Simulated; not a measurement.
The input, for the program:

```yaml
crystal:
  periodic: [false, false, false]
  atoms:
    - {symbol: N, position_ang: [0.000000, -0.259401, 3.019458]}
    - {symbol: Na, position_ang: [0.000000, 0.084645, -2.036379]}
    - {symbol: H, position_ang: [0.000000, 1.674093, 4.487616]}
basis:
  gaussian: {orbitals: 6-31G}
magnetization: {spin_polarized: false, initial_magnetization: 1}
correlation: {method: ccsdtq, electrons: outside_noble_gas}
```

```sh
$ dft run in.yaml --threads 1 --pin off --events-out ev --progress --plain --max-ram 2393MiB
```

The program prints:

```
475 factors; integrals over basis functions are off by at most 1.2e-7 eV
mean field evaluation 1: about -5885.0946 eV, gradient 3.4e1 eV
mean field evaluation 2: about -5885.0942 eV, gradient 3.4e1 eV
mean field evaluation 4: about -5885.9633 eV, gradient 3.4e1 eV
mean field evaluation 8: about -5890.0919 eV, gradient 7.5e0 eV
mean field evaluation 16: about -5890.1745 eV, gradient 6.6e0 eV
mean field evaluation 32: about -5887.8530 eV, gradient 1.4e1 eV
mean field evaluation 64: about -5890.3286 eV, gradient 1.2e0 eV
mean field evaluation 96: about -5890.8118 eV, gradient 4.9e-2 eV
mean field evaluation 128: about -5890.8044 eV, gradient 5.7e-1 eV
mean field evaluation 160: about -5887.8477 eV, gradient 6.5e0 eV
...
mean field -5890.81221237 eV, -216.4833558685 hartree, gradient 6.4e-7 eV, S^2 0.750000; 21 other end points of the search recorded, 0 dependent functions left out
...
determinant -5890.81221237 eV, -216.4833558685 hartree, with singles and doubles -5894.42931050 eV, -216.6162817730 hartree
determinant -5890.77460339 eV, -216.4819737642 hartree, with singles and doubles -5894.34821001 eV, -216.6133013851 hartree
determinant -5890.75570217 eV, -216.4812791572 hartree, with singles and doubles -5894.34460279 eV, -216.6131688224 hartree
determinant -5890.70679753 eV, -216.4794819447 hartree, with singles and doubles -5894.22220346 eV, -216.6086707300 hartree
determinant -5890.61548669 eV, -216.4761263334 hartree, with singles and doubles -5893.71267974 eV, -216.5899460785 hartree
determinant -5890.48574924 eV, -216.4713585700 hartree, with singles and doubles -5894.31251926 eV, -216.6119897742 hartree
determinant -5890.00614900 eV, -216.4537335862 hartree, with singles and doubles -5895.25156203 eV, -216.6464989594 hartree
determinant -5890.00614834 eV, -216.4537335621 hartree, with singles and doubles -5895.25161919 eV, -216.6465010600 hartree
determinant -5888.02764189 eV, -216.3810247909 hartree, with singles and doubles -5893.20717782 eV, -216.5713692256 hartree
determinant -5887.99089601 eV, -216.3796744049 hartree, with singles and doubles -5893.19843369 eV, -216.5710478849 hartree
determinant -5887.86633099 eV, -216.3750967249 hartree, with singles and doubles -5893.04744691 eV, -216.5654992230 hartree
determinant -5890.00614900 eV, -216.4537335862 hartree, with singles and doubles -5895.35229642 eV, -216.6502008802 hartree
determinant -5890.00614834 eV, -216.4537335621 hartree, with singles and doubles -5895.35325371 eV, -216.6502360598 hartree
unrestricted determinant -5897.37951343 eV, -216.7246997313 hartree, S^2 2.7194
6 core orbitals not correlated: weight in the atoms' cores, before any rotation towards them, 1.000 or more for the frozen orbitals, at most 0.000 for the correlated occupied ones
reference -5890.00614834 eV, -216.4537335621 hartree; 4, 3 occupied and 14, 15 virtual orbitals, 475 factors
second order -3.52403286 eV of doubles, -0.00006232 eV of singles
...
the amplitudes didn't converge, or were refused; trying again from the screening CCSD amplitudes
...
cycle 290  -5.73603353 eV  change   -6.8e-8 eV  update   1.6e-4
cycle 291  -5.73603360 eV  change   -6.2e-8 eV  update   1.1e-4
cycle 292  -5.73603375 eV  change   -1.5e-7 eV  update   5.5e-5
cycle 293  -5.73603380 eV  change   -5.5e-8 eV  update   1.2e-4
cycle 294  -5.73603387 eV  change   -6.5e-8 eV  update   6.1e-5
cycle 295  -5.73603381 eV  change    5.7e-8 eV  update   8.5e-5
cycle 296  -5.73603383 eV  change   -1.9e-8 eV  update   8.7e-5
cycle 297  -5.73603383 eV  change   -1.4e-9 eV  update   8.1e-5
cycle 298  -5.73603382 eV  change    7.9e-9 eV  update   8.8e-5
cycle 299  -5.73603378 eV  change    4.2e-8 eV  update   1.0e-4
Error: not converged in 300 cycles: update norm 7.301e-4, energy change 8.279e-7 eV, smallest ratio of the change in the update to the step in singles and doubles: 1.1e-2
```

The run gave no result to rely on (not converged).

Ran on 1 thread of AMD EPYC 7B13, shared host: 4.6 min wall, 0.2 GiB peak host memory.
